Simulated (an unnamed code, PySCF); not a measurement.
Gas-phase enthalpy of formation at 298 K, by the atomisation route, of O=BF (SMILES; BOF, fluoro(oxo)borane). Geometries: B3LYP-D3(BJ)/def2-TZVP minima from the unnamed code. Correlated levels leave the core frozen unless marked. Open shells are spin-unrestricted. No spin-orbit coupling. No relativistic terms. CBS(X,Y): correlation extrapolated as X^-3; Hartree-Fock from the larger set. Thermal terms are rigid-rotor harmonic-oscillator values from B3LYP-D3(BJ) frequencies (PySCF) at 298.15 K and 1 atm. 1 Eh = 627.5095 kcal/mol.

| species | count | E, CCSD(T)/CBS(aug-cc-pVTZ,aug-cc-pVQZ) (unnamed code) (Eh) | E, PBE/def2-TZVPD (unnamed code) (Eh) | measured ΔHf at 0 K (kcal/mol) | H(298) - H(0) of the element (kcal/mol) |
|---|---|---|---|---|---|
| O=BF | 1 | -199.84086 | -199.88343 | - | - |
| B atom | 1 | -24.60218 | -24.61015 | 136.20 | 0.29 |
| F atom | 1 | -99.66595 | -99.67049 | 18.47 | 1.05 |
| O atom | 1 | -75.00379 | -75.01069 | 58.99 | 1.04 |

Molecule: zero-point energy 5.97, H(298) - H(0) 2.37 kcal/mol. The route leaves out scalar relativity and anharmonic zero-point terms, the atoms' spin-orbit terms, and in the frozen-core level the core correlation. Atomic data: G2/97 table in ASE, which holds older values for B and Si.

**Question.** Work out De, D0 and ΔHf at 0 and 298 K at both levels, and their differences from the tabulated value.

**Answer.** 
The atoms' values sum to 213.66 (0 K) and 2.38 (thermal), in kcal/mol.
- CCSD(T)/CBS(aug-cc-pVTZ,aug-cc-pVQZ): De = 357.02; D0 = 357.02 - 5.97 = 351.05; ΔHf(0 K) = 213.66 - 351.05 = -137.39; ΔHf(298 K) = -137.39 + 2.37 - 2.38 = -137.40; difference +7.7.
- PBE/def2-TZVPD: De = 371.55; D0 = 371.55 - 5.97 = 365.58; ΔHf(0 K) = 213.66 - 365.58 = -151.92; ΔHf(298 K) = -151.92 + 2.37 - 2.38 = -151.93; difference -6.8.
Tabulated: -145.1 kcal/mol (CRC Handbook, as tabulated in the package chemicals). This is an older compilation, not checked against later work. The 7.7 kcal/mol between it and CCSD(T) is far more than the left-out terms usually bring in so small a closed-shell molecule, so the tabulated value is itself doubtful. The differences are therefore no measure of either level's error and don't rank the two.
